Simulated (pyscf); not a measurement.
One four-centre exchange on the singlet surface with elements of a group swapped. ωB97M-D3(BJ)/def2-TZVP, kJ/mol, from the separated reactants. Single points on ωB97X-D3(BJ)/def2-SVP structures (PySCF, gas phase).

```tsv
step	barrier	reaction energy	imaginary mode (i cm⁻¹)
H₂N–SiH₂–OH + GaH₃ → HO–SiH₂–NH–GaH₂ + H₂	64.3	-23.8	1433
H₂N–SiH₂–OH + InH₃ → HO–SiH₂–NH–InH₂ + H₂	?	?	1467
```

Question: What belongs in the gaps?

Answer: 
- H₂N–SiH₂–OH + InH₃ → HO–SiH₂–NH–InH₂ + H₂, barrier: 88.7
- H₂N–SiH₂–OH + InH₃ → HO–SiH₂–NH–InH₂ + H₂, reaction energy: -6.1

Row 1: On the reactant side the descent ends in an adduct with a Ga–N contact, 103.7 kJ/mol under the separated species and 153.6 kJ/mol under the saddle at ωB97X-D3(BJ)/def2-TZVP. Row 2: On the reactant side the descent ends in an adduct with a In–N contact, 91.5 kJ/mol under the separated species and 157.9 kJ/mol under the saddle at ωB97X-D3(BJ)/def2-TZVP. On the product side the descent ends in H₂ loosely held by HO–SiH₂–NH–InH₂ (whose In leans on its own O in the free molecule too), 7.1 kJ/mol under the separated products and 105.3 kJ/mol under the saddle at ωB97X-D3(BJ)/def2-TZVP. Each row is the saddle that its search found. Elements up to Kr have no core potential and no relativistic terms here. Elements past Kr carry the def2 core potentials, without spin-orbit coupling.
